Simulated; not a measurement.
Input:

Input:
```yaml
crystal:
  periodic: [false, false, false]
  atoms:
    - {symbol: C, position_ang: [-0.08418987, 1.42741835, -0.51191986]}
    - {symbol: S, position_ang: [0.17718637, -0.00065284, 0.57178962]}
    - {symbol: C, position_ang: [-0.09971911, -1.42697406, -0.51036667]}
    - {symbol: H, position_ang: [-0.09015291, 2.31038628, 0.12496582]}
    - {symbol: H, position_ang: [0.77169739, 1.46446615, -1.18355940]}
    - {symbol: H, position_ang: [-1.01598597, 1.32490158, -1.06155473]}
    - {symbol: H, position_ang: [-0.11528527, -2.30913124, 0.12747948]}
    - {symbol: H, position_ang: [-1.03034786, -1.31492304, -1.06011830]}
    - {symbol: H, position_ang: [0.75571041, -1.47406314, -1.18196043]}
    - {symbol: H, position_ang: [-1.00716386, 0.00614320, 1.21983281]}
basis:
  gaussian:
    orbitals: def2-TZVPD
hamiltonian:
  xc: {name: B2GP-PLYP}
total_charge: 1
magnetization: {spin_polarized: false}
correlation: {electrons: outside_noble_gas}
```

**Question.** Predict the final energy.

**Answer.** -478.10470 Eh (B2GP-PLYP/def2-TZVPD). The basis has 183 functions.

It need not be the lowest isomer of its formula.
